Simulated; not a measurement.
## Energy of Sc in a hypothetical diamond structure (space group No. 227) less that of hcp Sc, by level of theory

No measured value is used here. The diamond cell is larger than the hcp one by 10.8 Å³/atom under PBE, but only by 6.9 to 7.5 Å³/atom at the other levels. PBE may thus have settled in another minimum or magnetic state, and its row may not differ from the others by the functional alone.

```json
[
 {"level (code)": "PBE", "value (meV/atom)": "1997"},
 {"level (code)": "PBEsol", "value (meV/atom)": "2033"},
 {"level (code)": "PBE-D3(BJ)", "value (meV/atom)": "?"},
 {"level (code)": "r²SCAN", "value (meV/atom)": "2168"}
]
```

Q: What belongs in the gaps?

A: 
- PBE-D3(BJ), value (meV/atom): 2089

Each level is taken at its own relaxed cell. The program's density-functional and Hartree–Fock values are scalar-relativistic unless marked +SOC, with PAW data made under PBE.
